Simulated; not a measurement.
in.yaml

```yaml
crystal:
  periodic: [false, false, false]
  atoms:
    - {symbol: C, position_ang: [0.000000, 0.000000, 0.000000]}
    - {symbol: H, position_ang: [0.000000, 0.000000, 1.122532]}
basis:
  gaussian: {orbitals: cc-pVDZ}
total_charge: 1
magnetization: {spin_polarized: false, initial_magnetization: 2}
correlation: {method: sc_nevpt2, electrons: outside_noble_gas, active_space: {window: {electrons: 4, orbitals: 3}}}
```

```sh
$ dft run in.yaml --threads 1 --pin off --events-out ev --progress --plain --max-ram 2393MiB
```

The program prints:

```
177 factors; integrals over basis functions are off by at most 1.0e-3 eV
mean field evaluation 1: about -1030.4257 eV, gradient 7.1e0 eV
mean field evaluation 2: about -1030.4259 eV, gradient 7.1e0 eV
mean field evaluation 4: about -1031.1129 eV, gradient 9.5e-1 eV
mean field evaluation 8: about -1031.1315 eV, gradient 1.3e-3 eV
mean field evaluation 16: about -1031.1315 eV, gradient 9.8e-5 eV
mean field -1031.13150219 eV, -37.8933837795 hartree, gradient 7.3e-7 eV, S^2 2.000000; 2 other end points of the search recorded, 0 dependent functions left out
reference -1031.13150219 eV, -37.8933837795 hartree; 4, 2 occupied and 15, 17 virtual orbitals, 177 factors
state -1031.13150219 eV, -37.8933837795 hartree
state -1031.13150219 eV, -37.8933837795 hartree; corrected -1032.28954951 eV, -37.9359412337 hartree
Total energy: -1032.28954951 eV, -37.9359412337 hartree
```

Natural occupations: 2.0000 1.0000 1.0000.

Ran on 1 thread of Arm Neoverse V1, shared host: 0.12 s wall, 0.17 GiB peak host memory.
